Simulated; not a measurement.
The input, for the program:

```yaml
crystal:
  periodic: [false, false, false]
  atoms:
    - {symbol: Si, position_ang: [0.000000, 0.000000, 0.000000]}
    - {symbol: As, position_ang: [0.000000, 0.000000, 2.289000]}
basis:
  gaussian: {orbitals: aug-cc-pVDZ}
magnetization: {spin_polarized: false, initial_magnetization: 3}
correlation: {method: bccd, electrons: outside_noble_gas}
```

```sh
$ dft run in.yaml --threads 1 --pin off --events-out ev --progress --plain --max-ram 2393MiB
```

Log:

```
709 factors; integrals over basis functions are off by at most 6.3e-4 eV
mean field evaluation 1: about -68653.2768 eV, gradient 5.2e0 eV
mean field evaluation 2: about -68653.2769 eV, gradient 5.2e0 eV
mean field evaluation 4: about -68653.6836 eV, gradient 1.8e0 eV
mean field evaluation 8: about -68653.7213 eV, gradient 1.6e-1 eV
mean field evaluation 16: about -68653.7236 eV, gradient 2.9e-3 eV
mean field evaluation 32: about -68654.8592 eV, gradient 1.8e-6 eV
mean field evaluation 64: about -68653.7236 eV, gradient 1.8e-6 eV
mean field evaluation 96: about -68654.8592 eV, gradient 1.6e-2 eV
mean field evaluation 128: about -68654.8592 eV, gradient 1.3e-4 eV
mean field evaluation 160: about -68654.8528 eV, gradient 3.0e-1 eV
...
mean field -68654.85920158 eV, -2523.0195397232 hartree, gradient 4.2e-6 eV, S^2 3.750000; 17 other end points of the search recorded, 0 dependent functions left out
...
mean field evaluation 704: about -68654.1433 eV, gradient 3.9e0 eV
mean field evaluation 736: about -68655.1107 eV, gradient 3.5e-2 eV
determinant -68654.85920158 eV, -2523.0195397232 hartree, with singles and doubles -68659.41034988 eV, -2523.1867913384 hartree
determinant -68654.22425831 eV, -2522.9962059884 hartree, with singles and doubles -68659.16936585 eV, -2523.1779353385 hartree
determinant -68653.72357234 eV, -2522.9778061182 hartree, with singles and doubles -68658.64328612 eV, -2523.1586022652 hartree
determinant -68654.85920158 eV, -2523.0195397232 hartree, with singles and doubles -68659.40722291 eV, -2523.1866764242 hartree
determinant -68654.22425831 eV, -2522.9962059884 hartree, with singles and doubles -68659.17741549 eV, -2523.1782311573 hartree
19 core orbitals not correlated: weight in the atoms' cores, before any rotation towards them, 1.000 or more for the frozen orbitals, at most 0.000 for the correlated occupied ones
reference -68654.85920158 eV, -2523.0195397232 hartree; 6, 3 occupied and 38, 41 virtual orbitals, 709 factors
second order -3.54823702 eV of doubles, -0.13207650 eV of singles
cycle   1  -4.54916687 eV  change   -1.1e-3 eV  update   5.4e-3
cycle   2  -4.54712545 eV  change    2.0e-3 eV  update   1.4e-3
cycle   3  -4.54591341 eV  change    1.2e-3 eV  update   7.9e-4
cycle   4  -4.54556198 eV  change    3.5e-4 eV  update   3.2e-4
cycle   5  -4.54558323 eV  change   -2.1e-5 eV  update   1.3e-4
cycle   6  -4.54557678 eV  change    6.4e-6 eV  update   5.4e-5
cycle   7  -4.54557816 eV  change   -1.4e-6 eV  update   2.0e-5
cycle   8  -4.54557837 eV  change   -2.1e-7 eV  update   7.1e-6
Total energy: -68659.40477995 eV, -2523.1865866471 hartree
```

Ran on 1 thread of Arm Neoverse V1, shared host: 26 s wall, 0.19 GiB peak host memory.
